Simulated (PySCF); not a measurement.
## Calculated NMR parameters of c1c[nH]nn1

```yaml
Formula: C2H3N3
SMILES: c1c[nH]nn1
InChI: InChI=1S/C2H3N3/c1-2-4-5-3-1/h1-2H,(H,3,4,5)
Point_group_of_the_computed_structure: Cs
Degrees_of_unsaturation: 3
Carbon_signals: 2
Proton_signals: 3
```

Numbering as in the mapped SMILES `[cH:1]1[cH:2][nH:3][n:4][n:5]1`; H(Xn) means a hydrogen on atom n.

Calculated, not measured (PySCF): shielding tensors at B97-2/pcSseg-2 (GIAO), coordinates at the PBE0-D3(BJ)/def2-TZVP level. Single conformer, no relativistic terms, no solvent.

Referencing at the same level of theory: $^{1}$H (31.64 ppm) and $^{13}$C (185.38 ppm) against TMS; $^{15}$N (261.75 ppm) vs NH3.

```tsv
carbon	δC, type	δH (multiplicity)	HMBC from (2–3 bonds)	span of the C tensor (ppm)
C1	138.3, CH	7.91 (m)	H(C2)	163
C2	124.3, CH	7.63 (m)	H(C1)	177
```

Other nuclei:
```csv
atoms,nucleus,environment,δ (ppm),σ (ppm)
H(N3),$^{1}$H,hydrogen on a pyrrole-type ring nitrogen,11.25,20.39
N4,$^{15}$N,pyridine-type nitrogen of an azole,398.1,-136.4
N5,$^{15}$N,pyridine-type nitrogen of an azole,392.9,-131.1
N3,$^{15}$N,pyrrole-type ring nitrogen,246.3,15.4
```

- Carbon types of the structure: 2 × CH, leaving 1 H on heteroatoms.
- δC 138.3, 124.3: aromatic CH next to a ring nitrogen.
- δH 11.25: hydrogen on a pyrrole-type ring nitrogen; exchangeable, gas-phase position.
- δH 7.91, 7.63: hydrogen on an aromatic CH next to a ring nitrogen; the ring current deshields protons in the ring plane.

The OH or NH signal is concentration- and solvent-dependent in practice; the value given is the gas-phase one. Shifts are as computed. Against solution values, carbons near 30 ppm lie about +3 ppm off and those near 130 ppm about +7 ppm. Of 1211 compounds with measured shifts, 218 miss one by over three times the rms of a fit or turn the order of signals round; such compounds aren't used in these exercises. Experimental scales use liquid or dissolved standards, which lie at an offset from isolated NH3 (liquid NH3: subtract about 20 ppm). Unscaled 15N shifts of sp2 nitrogen come out 20 to 40 ppm too high even then. Multiplicities follow the n + 1 count of equivalent neighbours, as no J values were calculated; m marks all less simple cases, F and P coupling included.

Cost: the B97-2/pcSseg-2 NMR shielding run behind this (8 atoms in its input) took 27 s of wall time on one thread of Arm Neoverse N1, with a peak memory of 0.77 GiB. The host was shared with other jobs.
